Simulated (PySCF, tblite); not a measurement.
# AlPH3+: diradical character, part 3 of 4

tblite 0.8.0 and PySCF 2.14.0. Atoms count from 0. The steps go on from the part before.

### Step 11. Diradical character: r2SCAN/6-31G*, other SCF options, geometry of multiplicity 3

Job settings and geometry (Å):

```
{"job": {"kind": "bs", "xc": "r2SCAN", "basis": "6-31G*", "rks": true, "grid": 2, "x2c": false, "scf": {"guess": "1e", "max_cycle": 75}}, "charge": 1, "high_spin_multiplicity": 3}
P      1.403313    -0.555546    -0.045185
Al    -1.035141    -0.007459     0.004180
H      2.499858     0.352867    -0.018977
H     -1.013376     1.561010     0.063322
H     -1.837511    -1.345167    -0.037812
```

Level: r2SCAN/6-31G* high-spin, broken-symmetry and restricted single points, gas phase.

Output:

```text
high-spin state, multiplicity 3
final grid: 39936 points
cycle   1  E = -575.5774560685  dE =  9.174e-02  |g| = 1.707e+00  |ddm| = 9.195e+00
cycle   2  E = -577.6742479502  dE = -2.097e+00  |g| = 1.813e+00  |ddm| = 7.370e+00
cycle   3  E = -583.9863973404  dE = -6.312e+00  |g| = 7.829e-01  |ddm| = 3.854e+00
cycle   4  E = -584.9424413096  dE = -9.560e-01  |g| = 3.571e-01  |ddm| = 1.809e+00
cycle   5  E = -585.1110802043  dE = -1.686e-01  |g| = 6.746e-02  |ddm| = 6.887e-01
cycle   6  E = -585.1177225634  dE = -6.642e-03  |g| = 3.127e-02  |ddm| = 1.706e-01
cycle   7  E = -585.1186320490  dE = -9.095e-04  |g| = 1.282e-02  |ddm| = 6.508e-02
cycle   8  E = -585.1188490570  dE = -2.170e-04  |g| = 3.156e-03  |ddm| = 2.910e-02
cycle   9  E = -585.1188611820  dE = -1.213e-05  |g| = 9.089e-04  |ddm| = 7.206e-03
cycle  10  E = -585.1188622533  dE = -1.071e-06  |g| = 2.943e-04  |ddm| = 2.217e-03
cycle  11  E = -585.1188623853  dE = -1.320e-07  |g| = 9.505e-05  |ddm| = 7.166e-04
cycle  12  E = -585.1188623982  dE = -1.286e-08  |g| = 4.471e-05  |ddm| = 2.840e-04
cycle  13  E = -585.1188624008  dE = -2.634e-09  |g| = 7.817e-06  |ddm| = 1.017e-04
converged SCF energy = -585.1188624008

broken-symmetry state, M_S = 0, start: spins of the second site flipped
final grid: 39936 points
cycle   1  E = -585.1056287749  dE = -5.547e-03  |g| = 1.590e-02  |ddm| = 1.584e-01
cycle   2  E = -585.1058093616  dE = -1.806e-04  |g| = 1.193e-02  |ddm| = 6.822e-02
cycle   3  E = -585.1059747555  dE = -1.654e-04  |g| = 2.437e-03  |ddm| = 3.034e-02
cycle   4  E = -585.1059803663  dE = -5.611e-06  |g| = 1.112e-03  |ddm| = 6.135e-03
cycle   5  E = -585.1059817228  dE = -1.357e-06  |g| = 1.309e-04  |ddm| = 2.161e-03
cycle   6  E = -585.1059817477  dE = -2.485e-08  |g| = 3.286e-05  |ddm| = 3.624e-04
cycle   7  E = -585.1059817517  dE = -4.033e-09  |g| = 2.141e-05  |ddm| = 1.449e-04
converged SCF energy = -585.1059817517

<S^2> high spin = 2.0101, broken symmetry = 0.9960
E(HS) - E(BS) = -2826.98 cm-1
J_noodleman = 2826.98 cm-1
J_unprojected = 1413.49 cm-1
J_yamaguchi = 2787.58 cm-1

restricted closed-shell singlet
final grid: 39936 points
cycle   1  E = -575.3757684311  dE =  1.552e+00  |g| = 2.269e+00  |ddm| = 1.382e+01
cycle   2  E = -578.0875702658  dE = -2.712e+00  |g| = 2.453e+00  |ddm| = 1.126e+01
cycle   3  E = -583.6319811507  dE = -5.544e+00  |g| = 1.281e+00  |ddm| = 5.490e+00
cycle   4  E = -584.9675358668  dE = -1.336e+00  |g| = 4.362e-01  |ddm| = 2.815e+00
cycle   5  E = -585.0221575465  dE = -5.462e-02  |g| = 2.019e-01  |ddm| = 2.142e+00
cycle   6  E = -585.0589451770  dE = -3.679e-02  |g| = 1.217e-01  |ddm| = 2.042e+00
cycle   7  E = -585.0646164204  dE = -5.671e-03  |g| = 5.045e-02  |ddm| = 2.198e-01
cycle   8  E = -585.0310914800  dE =  3.352e-02  |g| = 1.625e-01  |ddm| = 2.011e+00
cycle   9  E = -585.0334663225  dE = -2.375e-03  |g| = 1.492e-01  |ddm| = 2.686e-02
cycle  10  E = -585.0645430364  dE = -3.108e-02  |g| = 4.597e-02  |ddm| = 1.904e+00
cycle  11  E = -585.0336452353  dE =  3.090e-02  |g| = 1.512e-01  |ddm| = 2.019e+00
cycle  12  E = -585.0338797293  dE = -2.345e-04  |g| = 1.507e-01  |ddm| = 2.173e-02
cycle  13  E = -585.0602924021  dE = -2.641e-02  |g| = 6.447e-02  |ddm| = 1.381e+00
cycle  14  E = -585.0317867662  dE =  2.851e-02  |g| = 1.516e-01  |ddm| = 1.581e+00
cycle  15  E = -585.0649651998  dE = -3.318e-02  |g| = 4.091e-02  |ddm| = 1.974e+00
cycle  16  E = -585.0649461300  dE =  1.907e-05  |g| = 4.234e-02  |ddm| = 2.782e-01
cycle  17  E = -585.0582548467  dE =  6.691e-03  |g| = 6.876e-02  |ddm| = 1.099e+00
cycle  18  E = -585.0338828411  dE =  2.437e-02  |g| = 1.400e-01  |ddm| = 1.544e+00
cycle  19  E = -585.0358718162  dE = -1.989e-03  |g| = 1.348e-01  |ddm| = 6.208e-01
cycle  20  E = -585.0634443992  dE = -2.757e-02  |g| = 4.773e-02  |ddm| = 2.025e+00
cycle  21  E = -585.0337307697  dE =  2.971e-02  |g| = 1.433e-01  |ddm| = 2.014e+00
cycle  22  E = -585.0353569531  dE = -1.626e-03  |g| = 1.390e-01  |ddm| = 1.272e-01
cycle  23  E = -585.0645598696  dE = -2.920e-02  |g| = 4.419e-02  |ddm| = 2.030e+00
cycle  24  E = -585.0652318280  dE = -6.720e-04  |g| = 3.586e-02  |ddm| = 3.858e-01
cycle  25  E = -585.0634966376  dE =  1.735e-03  |g| = 4.690e-02  |ddm| = 6.951e-01
cycle  26  E = -585.0308990691  dE =  3.260e-02  |g| = 1.547e-01  |ddm| = 1.894e+00
cycle  27  E = -585.0318749998  dE = -9.759e-04  |g| = 1.516e-01  |ddm| = 3.604e-01
cycle  28  E = -585.0317178816  dE =  1.571e-04  |g| = 1.521e-01  |ddm| = 1.093e-01
cycle  29  E = -585.0307723454  dE =  9.455e-04  |g| = 1.596e-01  |ddm| = 1.768e-01
cycle  30  E = -585.0647286691  dE = -3.396e-02  |g| = 3.982e-02  |ddm| = 2.038e+00
cycle  31  E = -585.0349581078  dE =  2.977e-02  |g| = 1.436e-01  |ddm| = 2.020e+00
cycle  32  E = -585.0644182356  dE = -2.946e-02  |g| = 4.292e-02  |ddm| = 2.028e+00
cycle  33  E = -585.0644295942  dE = -1.136e-05  |g| = 4.799e-02  |ddm| = 1.215e-01
cycle  34  E = -585.0647820524  dE = -3.525e-04  |g| = 4.639e-02  |ddm| = 3.241e-01
cycle  35  E = -585.0312021136  dE =  3.358e-02  |g| = 1.593e-01  |ddm| = 1.997e+00
cycle  36  E = -585.0271627787  dE =  4.039e-03  |g| = 1.781e-01  |ddm| = 4.633e-02
cycle  37  E = -585.0263136360  dE =  8.491e-04  |g| = 1.807e-01  |ddm| = 1.770e-02
cycle  38  E = -585.0514588621  dE = -2.515e-02  |g| = 9.454e-02  |ddm| = 1.099e+00
cycle  39  E = -585.0642551429  dE = -1.280e-02  |g| = 5.450e-02  |ddm| = 1.637e+00
cycle  40  E = -585.0646092017  dE = -3.541e-04  |g| = 4.925e-02  |ddm| = 9.982e-02
cycle  41  E = -585.0625802773  dE =  2.029e-03  |g| = 7.511e-02  |ddm| = 2.710e-01
cycle  42  E = -585.0619024351  dE =  6.778e-04  |g| = 8.283e-02  |ddm| = 3.034e-02
cycle  43  E = -585.0619821277  dE = -7.969e-05  |g| = 7.838e-02  |ddm| = 9.119e-02
cycle  44  E = -585.0242213201  dE =  3.776e-02  |g| = 1.877e-01  |ddm| = 2.029e+00
cycle  45  E = -585.0245400797  dE = -3.188e-04  |g| = 1.862e-01  |ddm| = 8.487e-03
cycle  46  E = -585.0242778336  dE =  2.622e-04  |g| = 1.872e-01  |ddm| = 8.037e-03
cycle  47  E = -585.0231525759  dE =  1.125e-03  |g| = 1.929e-01  |ddm| = 4.206e-02
cycle  48  E = -585.0274901794  dE = -4.338e-03  |g| = 1.754e-01  |ddm| = 1.347e-01
cycle  49  E = -585.0633959482  dE = -3.591e-02  |g| = 6.952e-02  |ddm| = 2.008e+00
cycle  50  E = -585.0641891417  dE = -7.932e-04  |g| = 5.778e-02  |ddm| = 5.821e-02
cycle  51  E = -585.0627567805  dE =  1.432e-03  |g| = 7.623e-02  |ddm| = 1.370e-01
cycle  52  E = -585.0630824020  dE = -3.256e-04  |g| = 7.084e-02  |ddm| = 5.081e-02
cycle  53  E = -585.0254518485  dE =  3.763e-02  |g| = 1.811e-01  |ddm| = 2.031e+00
cycle  54  E = -585.0252647543  dE =  1.871e-04  |g| = 1.820e-01  |ddm| = 4.977e-02
cycle  55  E = -585.0273515456  dE = -2.087e-03  |g| = 1.721e-01  |ddm| = 4.212e-02
cycle  56  E = -585.0268339654  dE =  5.176e-04  |g| = 1.746e-01  |ddm| = 4.678e-02
cycle  57  E = -585.0278184945  dE = -9.845e-04  |g| = 1.698e-01  |ddm| = 3.973e-02
cycle  58  E = -585.0280847547  dE = -2.663e-04  |g| = 1.694e-01  |ddm| = 2.032e-02
cycle  59  E = -585.0619877403  dE = -3.390e-02  |g| = 9.001e-02  |ddm| = 2.041e+00
cycle  60  E = -585.0618434882  dE =  1.443e-04  |g| = 9.129e-02  |ddm| = 3.328e-02
cycle  61  E = -585.0613451388  dE =  4.983e-04  |g| = 9.646e-02  |ddm| = 3.444e-02
cycle  62  E = -585.0280886532  dE =  3.326e-02  |g| = 1.658e-01  |ddm| = 2.035e+00
cycle  63  E = -585.0227582717  dE =  5.330e-03  |g| = 1.918e-01  |ddm| = 1.547e-01
cycle  64  E = -585.0650208426  dE = -4.226e-02  |g| = 4.002e-02  |ddm| = 2.028e+00
cycle  65  E = -585.0369762178  dE =  2.804e-02  |g| = 1.421e-01  |ddm| = 1.942e+00
cycle  66  E = -585.0312947814  dE =  5.681e-03  |g| = 1.608e-01  |ddm| = 2.606e-01
cycle  67  E = -585.0251884331  dE =  6.106e-03  |g| = 1.818e-01  |ddm| = 4.420e-01
cycle  68  E = -585.0321761639  dE = -6.988e-03  |g| = 1.582e-01  |ddm| = 4.756e-01
cycle  69  E = -585.0650901485  dE = -3.291e-02  |g| = 3.956e-02  |ddm| = 1.963e+00
cycle  70  E = -585.0642511664  dE =  8.390e-04  |g| = 4.844e-02  |ddm| = 3.757e-01
cycle  71  E = -585.0416243049  dE =  2.263e-02  |g| = 1.221e-01  |ddm| = 1.621e+00
cycle  72  E = -585.0600419286  dE = -1.842e-02  |g| = 6.036e-02  |ddm| = 2.025e+00
cycle  73  E = -585.0582791504  dE =  1.763e-03  |g| = 6.668e-02  |ddm| = 1.878e+00
cycle  74  E = -585.0381884425  dE =  2.009e-02  |g| = 1.356e-01  |ddm| = 1.967e+00
cycle  75  E = -585.0433876140  dE = -5.199e-03  |g| = 1.225e-01  |ddm| = 3.202e-01
SCF not converged, last energy = -585.0433876140
```

Wall time 19 s (1 thread of Arm Neoverse N1, shared host); peak memory 0.32 GiB.

The closed-shell SCF did not converge, so its energy is left aside; the high-spin and broken-symmetry states did.

Key values:

```
                     quantity          value
                J (Yamaguchi)      2788 cm⁻¹
low less high spin, projected  16.0 kcal/mol
```

### Step 12. Diradical character: CASSCF and SC-NEVPT2/def2-TZVP (2,2), geometry of multiplicity 1

Job settings and geometry (Å):

```
{"job": {"kind": "cas", "basis": "def2-TZVP", "active": "magnetic"}, "charge": 1, "high_spin_multiplicity": 3}
P      1.451537    -0.699100    -0.031770
Al    -0.988537     0.004867    -0.000403
H      2.347234     0.415255    -0.013399
H     -0.928713     1.571881     0.060935
H     -1.864379    -1.287198    -0.049835
```

Method: CASSCF and SC-NEVPT2/def2-TZVP spin states, gas phase.

Output:

```text
start orbitals: natural orbitals of the high-spin HF determinant (converged)
active space: 2 electrons in 2 orbitals, 14 closed; orbitals optimised for multiplicities 3 1
macro   0  E = -584.0846342218  dE =  0.000e+00  |g| = 1.286e-01
macro   1  E = -584.0869663353  dE = -2.332e-03  |g| = 3.269e-02
macro   2  E = -584.0872913437  dE = -3.250e-04  |g| = 1.192e-02
macro   3  E = -584.0873557798  dE = -6.444e-05  |g| = 7.731e-03
macro   4  E = -584.0874113598  dE = -5.558e-05  |g| = 5.296e-03
macro   5  E = -584.0874267353  dE = -1.538e-05  |g| = 3.661e-03
macro   6  E = -584.0874315724  dE = -4.837e-06  |g| = 1.233e-03
macro   7  E = -584.0874320768  dE = -5.044e-07  |g| = 3.514e-04
macro   8  E = -584.0874321431  dE = -6.634e-08  |g| = 1.539e-04
CASSCF converged, mean energy = -584.0874321431
2S+1 = 3  root 0  E(CAS) = -584.10037763  E(NEVPT2) = -584.27029483  occupations 1.000 1.000
2S+1 = 1  root 0  E(CAS) = -584.07448666  E(NEVPT2) = -584.25032823  occupations 1.766 0.234
2S+1 = 1  root 1  E(CAS) = -584.03398470  E(NEVPT2) = -584.23301560  occupations 1.000 1.000
2S+1 = 1  root 2  E(CAS) = -583.97116630  E(NEVPT2) = -584.16956122  occupations 1.766 0.234
D(spin-spin) = 0.3315 cm-1, E/D = 0.081
D(spin-orbit) = 3.8211 cm-1, D(total) = 4.1520 cm-1, E/D = 0.006
```

Wall time 2.7 s (1 thread of Arm Neoverse N1, shared host); peak memory 0.32 GiB.

In short:

| quantity | value |
| --- | --- |
| J (CASSCF) | 2841 cm⁻¹ |
| J (NEVPT2) | 2191 cm⁻¹ |
| low less high spin (NEVPT2) | 12.5 kcal/mol |
| diradical index y0 | 0.23 |
| zero-field D | 4.152 cm⁻¹ |

### Step 13. Diradical character: CASSCF and SC-NEVPT2/def2-TZVP (4,4), geometry of multiplicity 1

Job settings and geometry (Å):

```
{"job": {"kind": "cas", "basis": "def2-TZVP", "active": "natural", "max": 8, "thr": 0.006, "orbitals": "low"}, "charge": 1, "high_spin_multiplicity": 3}
P      1.451537    -0.699100    -0.031770
Al    -0.988537     0.004867    -0.000403
H      2.347234     0.415255    -0.013399
H     -0.928713     1.571881     0.060935
H     -1.864379    -1.287198    -0.049835
```

Level: CASSCF and SC-NEVPT2/def2-TZVP spin states, gas phase.

Output:

```text
start orbitals: natural orbitals of the high-spin HF determinant (converged)
active space: 4 electrons in 4 orbitals, 13 closed; orbitals optimised for multiplicities 1
macro   0  E = -584.0741446926  dE =  0.000e+00  |g| = 2.476e-01
macro   1  E = -584.0843918012  dE = -1.025e-02  |g| = 6.369e-02
macro   2  E = -584.0904182616  dE = -6.026e-03  |g| = 1.622e-01
macro   3  E = -584.0928726329  dE = -2.454e-03  |g| = 6.556e-02
macro   4  E = -584.0944666906  dE = -1.594e-03  |g| = 2.838e-02
macro   5  E = -584.0950849920  dE = -6.183e-04  |g| = 5.987e-02
macro   6  E = -584.0956134544  dE = -5.285e-04  |g| = 4.312e-02
macro   7  E = -584.0961876301  dE = -5.742e-04  |g| = 2.366e-02
macro   8  E = -584.0964219664  dE = -2.343e-04  |g| = 4.633e-02
macro   9  E = -584.0967584668  dE = -3.365e-04  |g| = 3.305e-02
macro  10  E = -584.0970502458  dE = -2.918e-04  |g| = 2.776e-02
macro  11  E = -584.0972414659  dE = -1.912e-04  |g| = 2.332e-02
...
macro  31  E = -584.1028532406  dE = -2.079e-04  |g| = 1.084e-02
macro  32  E = -584.1029287953  dE = -7.555e-05  |g| = 5.334e-03
macro  33  E = -584.1029550821  dE = -2.629e-05  |g| = 4.774e-03
macro  34  E = -584.1029642868  dE = -9.205e-06  |g| = 2.865e-03
macro  35  E = -584.1029645306  dE = -2.438e-07  |g| = 3.795e-03
macro  36  E = -584.1029684363  dE = -3.906e-06  |g| = 1.669e-03
macro  37  E = -584.1029672069  step rejected
macro  38  E = -584.1029689310  dE = -4.947e-07  |g| = 7.084e-04
macro  39  E = -584.1029691511  dE = -2.200e-07  |g| = 2.983e-04
macro  40  E = -584.1029692286  dE = -7.753e-08  |g| = 2.021e-04
CASSCF converged, mean energy = -584.1029692286
2S+1 = 3  root 0  E(CAS) = -583.99361050  E(NEVPT2) = -584.18405080  occupations 1.978 1.001 1.000 0.021
2S+1 = 3  root 1  E(CAS) = -583.70260632  E(NEVPT2) = -584.02319368  occupations 1.951 1.008 1.000 0.041
2S+1 = 1  root 0  E(CAS) = -584.10296923  E(NEVPT2) = -584.24415519  occupations 1.979 1.904 0.094 0.023
2S+1 = 1  root 1  E(CAS) = -583.82936246  E(NEVPT2) = -584.12532739  occupations 1.976 1.000 0.999 0.024
2S+1 = 1  root 2  E(CAS) = -583.64927991  E(NEVPT2) = -584.03446879  occupations 1.946 1.928 0.112 0.014
D(spin-spin) = -0.5767 cm-1, E/D = 0.109
D(spin-orbit) = 0.1007 cm-1, D(total) = -0.5988 cm-1, E/D = 0.121
```

Run time: 2.9 s. Hardware: 1 thread of Arm Neoverse N1, shared host; peak memory 0.32 GiB.

J and the spin gap of this run are not to be taken as properties: the orbitals were optimised for multiplicity 1 alone, so the other state lies too high.

### Step 14. Diradical character: HF/def2-TZVP, geometry of multiplicity 1

Job settings and geometry (Å):

```
{"job": {"kind": "bs", "xc": "HF", "basis": "def2-TZVP", "rks": true, "grid": 1}, "charge": 1, "high_spin_multiplicity": 3}
P      1.451537    -0.699100    -0.031770
Al    -0.988537     0.004867    -0.000403
H      2.347234     0.415255    -0.013399
H     -0.928713     1.571881     0.060935
H     -1.864379    -1.287198    -0.049835
```

Method: HF/def2-TZVP high-spin, broken-symmetry and restricted single points, gas phase.

Output:

```text
high-spin state, multiplicity 3
final grid: 39936 points
cycle   1  E = -584.0323799259  dE = -1.158e-01  |g| = 2.429e-01  |ddm| = 1.132e+00
cycle   2  E = -584.0992563533  dE = -6.688e-02  |g| = 8.251e-02  |ddm| = 4.069e-01
cycle   3  E = -584.1058639770  dE = -6.608e-03  |g| = 3.127e-02  |ddm| = 1.142e-01
cycle   4  E = -584.1077471254  dE = -1.883e-03  |g| = 1.265e-02  |ddm| = 6.180e-02
cycle   5  E = -584.1082196934  dE = -4.726e-04  |g| = 6.584e-03  |ddm| = 3.048e-02
cycle   6  E = -584.1083960010  dE = -1.763e-04  |g| = 3.728e-03  |ddm| = 1.917e-02
cycle   7  E = -584.1084719242  dE = -7.592e-05  |g| = 1.881e-03  |ddm| = 1.441e-02
cycle   8  E = -584.1084929754  dE = -2.105e-05  |g| = 6.661e-04  |ddm| = 9.203e-03
cycle   9  E = -584.1084951226  dE = -2.147e-06  |g| = 2.342e-04  |ddm| = 2.949e-03
cycle  10  E = -584.1084953178  dE = -1.953e-07  |g| = 7.944e-05  |ddm| = 7.860e-04
cycle  11  E = -584.1084953369  dE = -1.903e-08  |g| = 2.856e-05  |ddm| = 2.311e-04
cycle  12  E = -584.1084953391  dE = -2.223e-09  |g| = 1.284e-05  |ddm| = 7.499e-05
converged SCF energy = -584.1084953391

broken-symmetry state, M_S = 0, start: spins of the second site flipped
final grid: 20184 points
cycle   1  E = -584.0917604994  dE = -1.490e-02  |g| = 4.642e-02  |ddm| = 1.065e-01
cycle   2  E = -584.0950105793  dE = -3.250e-03  |g| = 2.194e-02  |ddm| = 4.926e-02
cycle   3  E = -584.0963085606  dE = -1.298e-03  |g| = 6.555e-03  |ddm| = 4.628e-02
cycle   4  E = -584.0965026790  dE = -1.941e-04  |g| = 3.384e-03  |ddm| = 1.729e-02
cycle   5  E = -584.0965682549  dE = -6.558e-05  |g| = 1.393e-03  |ddm| = 1.246e-02
cycle   6  E = -584.0965797233  dE = -1.147e-05  |g| = 4.462e-04  |ddm| = 6.218e-03
cycle   7  E = -584.0965806058  dE = -8.825e-07  |g| = 1.515e-04  |ddm| = 1.580e-03
cycle   8  E = -584.0965807049  dE = -9.915e-08  |g| = 1.023e-04  |ddm| = 3.818e-04
cycle   9  E = -584.0965807608  dE = -5.583e-08  |g| = 8.910e-05  |ddm| = 2.596e-04
cycle  10  E = -584.0965808268  dE = -6.602e-08  |g| = 8.094e-05  |ddm| = 3.433e-04
cycle  11  E = -584.0965809135  dE = -8.677e-08  |g| = 7.476e-05  |ddm| = 4.925e-04
cycle  12  E = -584.0965810249  dE = -1.113e-07  |g| = 6.777e-05  |ddm| = 6.918e-04
cycle  13  E = -584.0965813025  dE = -2.776e-07  |g| = 4.465e-05  |ddm| = 2.273e-03
cycle  14  E = -584.0965814374  dE = -1.349e-07  |g| = 2.372e-05  |ddm| = 2.132e-03
cycle  15  E = -584.0965814586  dE = -2.116e-08  |g| = 1.183e-05  |ddm| = 9.175e-04
cycle  16  E = -584.0965814607  dE = -2.091e-09  |g| = 5.976e-06  |ddm| = 2.613e-04
converged SCF energy = -584.0965814607

<S^2> high spin = 2.0215, broken symmetry = 0.9661
E(HS) - E(BS) = -2614.79 cm-1
J_noodleman = 2614.79 cm-1
J_unprojected = 1307.40 cm-1
J_yamaguchi = 2477.55 cm-1

restricted closed-shell singlet
final grid: 20184 points
cycle   1  E = -584.0634041483  dE = -6.394e-03  |g| = 2.809e-02  |ddm| = 1.536e-01
cycle   2  E = -584.0637016506  dE = -2.975e-04  |g| = 6.983e-03  |ddm| = 3.876e-02
cycle   3  E = -584.0637411399  dE = -3.949e-05  |g| = 2.442e-03  |ddm| = 1.220e-02
cycle   4  E = -584.0637468210  dE = -5.681e-06  |g| = 7.473e-04  |ddm| = 4.612e-03
cycle   5  E = -584.0637475055  dE = -6.845e-07  |g| = 2.011e-04  |ddm| = 1.686e-03
cycle   6  E = -584.0637475648  dE = -5.929e-08  |g| = 7.510e-05  |ddm| = 5.626e-04
cycle   7  E = -584.0637475788  dE = -1.399e-08  |g| = 4.744e-05  |ddm| = 2.403e-04
cycle   8  E = -584.0637475892  dE = -1.047e-08  |g| = 3.828e-05  |ddm| = 2.001e-04
cycle   9  E = -584.0637476034  dE = -1.411e-08  |g| = 2.292e-05  |ddm| = 3.760e-04
cycle  10  E = -584.0637476100  dE = -6.680e-09  |g| = 6.180e-06  |ddm| = 4.034e-04
converged SCF energy = -584.0637476100
```

It took 1.6 s on 1 thread of Arm Neoverse N1, shared host; peak memory 0.32 GiB.

Key values:

```csv
quantity,value
J (Yamaguchi),2478 cm⁻¹
"low less high spin, projected",14.3 kcal/mol
closed shell less high spin (no spin gap: the broken-symmetry state lies far lower),28.1 kcal/mol
```

### Step 15. Diradical character: BHandHLYP/def2-TZVP, geometry of multiplicity 1

Job settings and geometry (Å):

```
{"job": {"kind": "bs", "xc": "BHandHLYP", "basis": "def2-TZVP", "rks": true, "grid": 1}, "charge": 1, "high_spin_multiplicity": 3}
P      1.451537    -0.699100    -0.031770
Al    -0.988537     0.004867    -0.000403
H      2.347234     0.415255    -0.013399
H     -0.928713     1.571881     0.060935
H     -1.864379    -1.287198    -0.049835
```

Level: BHandHLYP/def2-TZVP high-spin, broken-symmetry and restricted single points, gas phase.

Output:

```text
high-spin state, multiplicity 3
final grid: 20184 points
cycle   1  E = -585.2309442146  dE = -8.973e-03  |g| = 1.911e-02  |ddm| = 1.379e-01
cycle   2  E = -585.2313765723  dE = -4.324e-04  |g| = 7.212e-03  |ddm| = 3.060e-02
cycle   3  E = -585.2314530967  dE = -7.652e-05  |g| = 3.538e-03  |ddm| = 1.383e-02
cycle   4  E = -585.2314773970  dE = -2.430e-05  |g| = 1.261e-03  |ddm| = 6.789e-03
cycle   5  E = -585.2314844637  dE = -7.067e-06  |g| = 5.499e-04  |ddm| = 4.497e-03
cycle   6  E = -585.2314857408  dE = -1.277e-06  |g| = 2.094e-04  |ddm| = 1.983e-03
cycle   7  E = -585.2314859251  dE = -1.843e-07  |g| = 7.019e-05  |ddm| = 8.329e-04
cycle   8  E = -585.2314859372  dE = -1.211e-08  |g| = 1.683e-05  |ddm| = 2.120e-04
cycle   9  E = -585.2314859379  dE = -6.841e-10  |g| = 4.942e-06  |ddm| = 4.072e-05
converged SCF energy = -585.2314859379

broken-symmetry state, M_S = 0, start: spins of the second site flipped
final grid: 20184 points
cycle   1  E = -585.2233704274  dE = -8.914e-03  |g| = 2.505e-02  |ddm| = 1.069e-01
cycle   2  E = -585.2248691459  dE = -1.499e-03  |g| = 1.012e-02  |ddm| = 4.704e-02
cycle   3  E = -585.2253507311  dE = -4.816e-04  |g| = 5.309e-03  |ddm| = 3.264e-02
cycle   4  E = -585.2254503542  dE = -9.962e-05  |g| = 2.641e-03  |ddm| = 1.317e-02
cycle   5  E = -585.2255084271  dE = -5.807e-05  |g| = 5.877e-04  |ddm| = 1.682e-02
cycle   6  E = -585.2255105689  dE = -2.142e-06  |g| = 1.858e-04  |ddm| = 3.112e-03
cycle   7  E = -585.2255107679  dE = -1.990e-07  |g| = 1.072e-04  |ddm| = 8.307e-04
cycle   8  E = -585.2255108426  dE = -7.472e-08  |g| = 9.638e-05  |ddm| = 3.290e-04
cycle   9  E = -585.2255109683  dE = -1.257e-07  |g| = 8.729e-05  |ddm| = 6.062e-04
cycle  10  E = -585.2255111968  dE = -2.286e-07  |g| = 7.290e-05  |ddm| = 1.281e-03
cycle  11  E = -585.2255115631  dE = -3.663e-07  |g| = 3.808e-05  |ddm| = 3.140e-03
cycle  12  E = -585.2255116515  dE = -8.837e-08  |g| = 1.256e-05  |ddm| = 1.966e-03
cycle  13  E = -585.2255116562  dE = -4.660e-09  |g| = 5.656e-06  |ddm| = 4.573e-04
converged SCF energy = -585.2255116562

<S^2> high spin = 2.0090, broken symmetry = 0.9095
E(HS) - E(BS) = -1311.20 cm-1
J_noodleman = 1311.20 cm-1
J_unprojected = 655.60 cm-1
J_yamaguchi = 1192.55 cm-1

restricted closed-shell singlet
final grid: 20184 points
cycle   1  E = -585.2049295083  dE = -4.088e-03  |g| = 2.610e-02  |ddm| = 1.563e-01
cycle   2  E = -585.2050781282  dE = -1.486e-04  |g| = 7.816e-03  |ddm| = 2.629e-02
cycle   3  E = -585.2050962251  dE = -1.810e-05  |g| = 1.146e-03  |ddm| = 7.203e-03
cycle   4  E = -585.2050968798  dE = -6.547e-07  |g| = 3.144e-04  |ddm| = 1.793e-03
cycle   5  E = -585.2050969274  dE = -4.755e-08  |g| = 7.068e-05  |ddm| = 4.274e-04
cycle   6  E = -585.2050969317  dE = -4.329e-09  |g| = 2.021e-05  |ddm| = 1.380e-04
converged SCF energy = -585.2050969317
```

It took 5.3 s on 1 thread of Arm Neoverse N1, shared host; peak memory 0.32 GiB.

From this job:

```
                                                                           quantity          value
                                                                      J (Yamaguchi)      1193 cm⁻¹
                                                      low less high spin, projected   6.9 kcal/mol
closed shell less high spin (no spin gap: the broken-symmetry state lies far lower)  16.6 kcal/mol
```

(Part 3 of 4 ends here.)
